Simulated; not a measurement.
Chalcopyrite ZnSnAs₂, treated with r²SCAN (plane waves, PAW).

From the output:

```
Relaxation: its limit of steps is 80 (relax.max_steps)
Crystal: 8 atoms, lattice volume = 210.367 Å³
Basis set: ecut = 560 eV, 6395 PW (Γ), exchange–correlation on 180×180×180 points (27 copies of the dense FFT grid, shifted against one another)
Bands: 68, of which v1, the nominal top of the filled ones, is band 56 counted from 1 (55 counted from 0)
Symmetry: 8 space group operations
Space group: I-42d (ITA 122), of the structure as read, at distance tolerance 5.9e-5 Å
k-points: 59 of 512 (time reversal used)
Functional: x = r2scan, c = r2scan; τ floored in thin density (d = 2e-4 eV/Å³)
SCF iter   1: F=—  HF=-38188.988690 eV  |F-HF|=—  |Δ(HF+E_count)|=         —  Δρ=1.02e-2  dr2=1.28e-1  dr2_τ=1.43e-2
SCF iter   2: F=—  HF=-38188.984449 eV  |F-HF|=—  |Δ(HF+E_count)|=   4.24e-3  Δρ=2.04e-3  dr2=7.45e-3  dr2_τ=4.55e-4
  ...
SCF 1 converged in 8 iterations: F = -38188.979835 eV  dr2 = 6.75e-8
Crystal: 8 atoms, lattice volume = 210.367 Å³
Initial density: handed on by an earlier stage of this run
SCF 2 converged in 5 iterations: F = -38188.980955 eV  dr2 = 1.33e-7
Crystal: 8 atoms, lattice volume = 210.367 Å³
Basis set: ecut = 560 eV, 6387 PW (Γ), exchange–correlation on 180×180×180 points (27 copies of the dense FFT grid, shifted against one another)
SCF 3 converged in 5 iterations: F = -38188.981053 eV  dr2 = 9.30e-9
Crystal: 8 atoms, lattice volume = 210.367 Å³
SCF iter   6: F=—  HF=-38188.981053 eV  |F-HF|=—  |Δ(HF+E_count)|=  2.91e-11  Δρ=1.07e-7  dr2=2.48e-11  dr2_τ=2.12e-12
SCF iter   7: F=-38188.981053 eV  HF=-38188.981053 eV  |F-HF|=0.00e0  |Δ(HF+E_count)|=  2.91e-11  Δρ=3.01e-8  dr2=2.09e-12  dr2_τ=2.67e-13
SCF 4 converged in 7 iterations: F = -38188.981053 eV  dr2 = 2.09e-12
SCF converged after 7 iterations
Free energy (F): -38188.981053 eV
Internal energy: -38188.981052 eV  (E = F + TS)
E sigma→0 (E₀):  -38188.981052 eV
Fermi energy:    7.385951 eV
--- Forces (eV/Å), atoms counted from 1 ---
  atom   1  Zn     0.00000000    -0.00000000     0.00000000
  atom   2  Zn     0.00000000     0.00000000     0.00000000
  atom   3  Sn     0.00000000     0.00000000    -0.00000000
  atom   4  Sn     0.00000000    -0.00000000    -0.00000000
  atom   5  As     0.00003499     0.00000000    -0.00000000
  atom   6  As    -0.00000000    -0.00003499    -0.00000000
  atom   7  As    -0.00003499     0.00000000     0.00000000
  atom   8  As    -0.00000000     0.00003499    -0.00000000
--- Stress (GPa, compression-positive) ---
       -2.218115      -0.000000       0.000000
       -0.000000      -2.218115      -0.000000
       -0.000000      -0.000000      -2.209353
  P = ⅓ Tr σ = -2.2152 GPa (-22.152 kbar)
```

Write an input file that produces this run.

Several could match; the one computed here: 
Input:
```yaml
crystal:
  lattice:
    - [-2.9704278748, 2.9704278748, 5.9604479136]
    - [2.9704278748, -2.9704278748, 5.9604479136]
    - [2.9704278748, 2.9704278748, -5.9604479136]
  atoms:
    - { symbol: Zn, position: [0.0, 0.0, 0.0] }
    - { symbol: Zn, position: [0.75, 0.25, 0.5] }
    - { symbol: Sn, position: [0.5, 0.5, 0.0] }
    - { symbol: Sn, position: [0.25, 0.75, 0.5] }
    - { symbol: As, position: [0.875, 0.8982982145, 0.5232982145] }
    - { symbol: As, position: [0.1017017855, 0.625, -0.0232982145] }
    - { symbol: As, position: [0.375, 0.3517017855, 0.4767017855] }
    - { symbol: As, position: [0.6482982145, 0.125, 1.0232982145] }
basis:
  ecutwfc: 560
  ecutrho_ratio: 4
  xc_grid: 3
kpoints:
  mp_grid: { grid: [8, 8, 8] }
hamiltonian:
  xc: r2scan
  dispersion: none
  pseudopotentials: { kind: paw }
scf:
  occupations: { method: fermi_dirac, width: 0.01 }
output:
  forces: true
  stress: true
  eigenvalues: true
relax:
  f_tol: 0.004
  escape_saddle: false
  max_steps: 80
  cell: { stress_tol: 0.02, fix: [volume] }
```

The cell is one volume of an energy–volume scan, off the minimum.

The PAW data were made under PBE.

Note: the volume lies 5 % above that of the published cell.
